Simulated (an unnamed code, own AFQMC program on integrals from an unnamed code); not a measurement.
The Ga2–Cl3 bond of CH$_{6}$ClGaOSi, singlet, worked out

```yaml
atoms:
  - { symbol: C, position_ang: [-1.1430, 1.7627, 0.2701] }
  - { symbol: Ga, position_ang: [0.1872, 0.8977, -0.8538] }
  - { symbol: Cl, position_ang: [1.0544, 1.8330, -2.5815] }
  - { symbol: O, position_ang: [0.8382, -0.7299, -0.5832] }
  - { symbol: Si, position_ang: [0.8292, -2.0883, 0.3541] }
  - { symbol: H, position_ang: [-0.6530, 2.5416, 0.8744] }
  - { symbol: H, position_ang: [-1.9070, 2.2463, -0.3555] }
  - { symbol: H, position_ang: [-1.6194, 1.0359, 0.9428] }
  - { symbol: H, position_ang: [-0.2014, -1.9906, 1.4400] }
  - { symbol: H, position_ang: [2.1648, -2.2799, 0.9956] }
  - { symbol: H, position_ang: [0.5155, -3.2854, -0.4821] }
```

The molecule and both fragments are relaxed with PBE0/def2-SVP; the fragments keep their bonds.

Basis def2-SVP. Only valence electrons are correlated. The unnamed code and our own AFQMC program on the same integrals; the CISD trial comes from CCSD amplitudes, and released means the phaseless constraint is let go. Uncertainties: one standard error, sampling alone. No spin–orbit coupling.

Total energies in eV. CBS is CCSD(T) at the limit of def2-TZVPP/QZVPP (MP2 extrapolated, CCSD(T) minus MP2 added); the highest rung of each member is named.

Cautions: inner d shell frozen; no relativity below Rb; no spin-orbit coupling; CH₆ClGaOSi (singlet): the released value is read at 0.90 1/Eh with a noise of 14 meV, more than in the cases checked (meV from the phaseless value at times in 1/Eh: 10 ± 9 at 0.21, 11 ± 6 at 0.42, 22 ± 11 at 0.63, 33 ± 14 at 0.90); CH₆GaOSi (doublet): the ph-AFQMC/CISD walk drifts between its halves (2.1 errors), the released value is read at 0.90 1/Eh with a noise of 14 meV, more than in the cases checked (meV from the phaseless value at times in 1/Eh: -14 ± 9 at 0.21, -12 ± 7 at 0.42, -16 ± 8 at 0.63, -11 ± 14 at 0.90).

```csv
member,count,CCSD(T)/def2-SVP,highest rung in def2-SVP,which,CCSD(T)/CBS
"CH₆GaOSi, doublet",+1,-63363.4365,-63363.5147 ± 0.0138,released AFQMC,-63384.1123
Cl (doublet),+1,-12502.1624,-12502.1710,FCI,-12509.3370
"CH₆ClGaOSi, singlet",-1,-75869.9892,-75870.0557 ± 0.0144,released AFQMC,-75898.1241
```

Problem. Work out the best estimate of the bond energy: the CCSD(T)/CBS difference plus the step from CCSD(T) to the highest rung.

Solution. Sums with the counts: CCSD(T)/CBS 4.6748 eV, highest rung 4.3700 eV, CCSD(T)/def2-SVP 4.3903 eV. The step is 4.3700 − 4.3903 = -0.0203 eV, so the best estimate is 4.6748 + (-0.0203) = 4.6545 eV, with sampling noise 0.020 eV. The step is under twice that noise, so its sign is open. The basis set is worth 0.285 eV of it. Zero-point, core-correlation and spin–orbit terms aren't in it. Past Ne the Hartree–Fock part of each CBS total tends to overshoot, since the cores don't follow the formula; that largely cancels in the difference.

Best estimates are given only where the step beyond CCSD(T) is under 0.3 eV and no member's determinant is very poor (T1 over 0.05, or 0.07 for open shells, ⟨S²⟩ too high by 0.3, two states mixed), so the hardest cases are missing from such tables.

Each member of a difference takes its own highest rung, so a best estimate needn't equal the limit plus the step of one row. Released energies are given only where the last usable release times agree within the noise; a slower fall can still hide under it.

Run times on AMD EPYC 7R13 (Zen 3), for example: CCSD(T)/def2-SVP in the unnamed code (2 runs), 2.9 to 4.5 s each on one NVIDIA H100 GPU, with one thread; PBE/def2-SVP in the unnamed code (2 runs), 4 to 6 s each on one thread; PBE0/def2-SVP in the unnamed code (2 runs), 6 to 8 s each on one thread. The hosts and some GPUs were shared, so the times are rough. The unnamed code was a development build.
